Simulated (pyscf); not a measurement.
O=SiH–OH + hydrogen (H₂) → silanone (O=SiH₂) + water (H₂O), a four-centre exchange (singlet surface; O–Si, H–H broken, H–Si, H–O formed). PySCF, gas phase, ωB97X-D3(BJ)/def2-SVP geometries. Energies in eV from the separated reactants.

Small-basis levels: PySCF, no dispersion term, spherical d functions. AM1 to PM7: differences of heats of formation from MOPAC, which are fitted to 298 K values and so differ in kind from electronic energies by zero-point and thermal terms. GFN2-xTB: tblite. Cost: rough CPU time at the saddle relative to B3LYP/6-31G*, from one job on a shared machine.

| level | barrier | reaction energy | cost |
|---|---|---|---|
| HF/3-21G | 2.01 | +1.30 | 0.06 |
| HF/6-31G* | 2.18 | +1.16 | 0.08 |
| MP2/6-31G* | ___ | +1.43 | 0.10 |
| BP86/6-31G* | 1.39 | +1.33 | 1 |
| PBE/6-31G* | ___ | +1.33 | 1 |
| B3LYP/LANL2DZ | 1.77 | +0.91 | 0.7 |
| M06-2X/6-31G* | 1.58 | +1.39 | 2 |
| B3LYP/6-311+G** | 1.53 | +0.99 | 2 |
| GFN2-xTB | 2.03 | +0.73 | – |
| AM1 | 2.37 | +0.88 | – |
| PM3 | 2.69 | +2.12 | – |
| PM6 | 1.58 | +2.33 | – |
| ωB97M-D3(BJ)/def2-TZVP | ___ | +1.27 | – |

**Question.** Some entries are withheld; supply them.

**Answer.** 
- MP2/6-31G*, barrier: 1.92
- PBE/6-31G*, barrier: 1.31
- ωB97M-D3(BJ)/def2-TZVP, barrier: 1.49

Against the last row the barrier runs from -0.18 (PBE/6-31G*) to +1.19 eV (PM3). At PBE/6-31G*, PM6 this geometry lies under one side, so the entry may be no barrier of that level: it is a single point on another level's saddle. ωB97M-D3(BJ)/def2-TZVP has limits of its own. On the product side the descent ends in an adduct with a O–Si contact, 0.95 eV under the separated species and 1.16 eV under the saddle at ωB97X-D3(BJ)/def2-TZVP. What is counted as broken (O–Si) persists as a longer contact in the product adduct; parting that adduct is a step of its own. At the saddle there is also a short H–Si contact that neither side keeps. The same reactants have a lower exit, to HO–SiH₂–OH (barrier +0.79 eV at ωB97M-D3(BJ)/def2-TZVP, against +1.49 eV here). O=SiH–OH lies 0.43 eV over its isomer HO–Si:–OH [singlet] (electronic energy, ωB97M-D3(BJ)/def2-TZVP). One saddle was located; it need not be the lowest between these sides.
